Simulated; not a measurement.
Two isomers of C3H4O2: A = `OC1=CCO1`, B = `O=C/C=C\O`.

Calculated with an electronic-structure code (gas phase, PBE0-D4/def2-TZVP geometries, no zero-point term in ΔE). CCSD(T)/CBS is the MP2 limit (def2-TZVPP, def2-QZVPP) plus CCSD(T) − MP2 in def2-TZVPP, frozen cores. DFT in def2-TZVPP. B3LYP here is the variant with VWN-RPA as its local correlation; programs differ in this. Each species was taken in one conformer, which may not be the lowest.

A:

Z-matrix (Å, degrees):
```
C
O 1 1.477
C 1 1.932 2 44.8
C 1 1.502 2 88.4 3 0.0
H 1 1.092 2 109.3 3 -119.0
H 1 1.092 2 109.3 3 119.0
O 3 1.323 1 170.1 2 -0.0
H 4 1.073 1 136.8 2 -180.0
H 7 0.964 3 108.4 1 0.0
```

B:

Z-matrix (Å, degrees):
```
C
C 1 1.428
O 1 1.235 2 123.3
H 1 1.103 2 117.8 3 -180.0
C 2 1.361 1 118.6 3 0.0
H 2 1.080 1 120.8 3 -180.0
O 5 1.306 2 123.5 1 -0.0
H 5 1.088 2 122.4 1 180.0
H 7 1.010 5 105.2 2 -0.0
```

**Question.** Which isomer does CCSD(T)/CBS put lower? Give the gap. (Estimate.)

**Answer.** The program gave: B, by 128.5 kJ/mol.

**Question.** Give E(B) − E(A) in kJ/mol with B2PLYP, BLYP-D4, PBE-D4, HF/def2-TZVPP, CCSD(T)/def2-SVP, MP2/def2-TZVPP, B3LYP. (Estimate.)

**Answer.** The program gave: B2PLYP -143.9, BLYP-D4 -162.9, PBE-D4 -141.1, HF/def2-TZVPP -132.1, CCSD(T)/def2-SVP -142.4, MP2/def2-TZVPP -127.6, B3LYP -148.5. None reverses the order clearly.

**Question.** Does the order hold for the free energy at 298.15 K (harmonic terms from PBE0-D4)? (Estimate.)

**Answer.** Computed: Yes: G(B) − G(A) = -129.0 kJ/mol, for one conformer each.

Largest T1 diagnostic: 0.018.

Leaving LDA and LC-ωPBE aside and taking each functional with its dispersion term where it has one, the values, not all of them listed here, spread over 41.3 kJ/mol, from BLYP-D4 to PBE-QIDH. LDA lies +10.1 kJ/mol from PBE without D4. From BLYP to BHLYP (50 % exact exchange), in def2-TZVPP and without D4, E(B) − E(A) moves by +23.9 kJ/mol.

Wall-clock times of runs on species here (9 atoms): BLYP-D4/def2-TZVPP single point (2 runs), 1.5 to 3.7 s each; PBE-D4/def2-TZVPP single point (2 runs), 2.3 to 4.6 s each; LC-wPBE/def2-TZVPP single point, 4.7 s; PBE0-D4/def2-TZVP relaxation (2 runs), 21 to 32 s each; MP2/def2-QZVPP single point (2 runs), 17 to 40 s each; PBE0-D4/def2-TZVP vibrational analysis (2 runs), 84 s to 3.8 min each. They ran on 2 threads of Intel Xeon Platinum 8259CL (where recorded). Some hosts were shared, so the times are rough. The program was a development build.
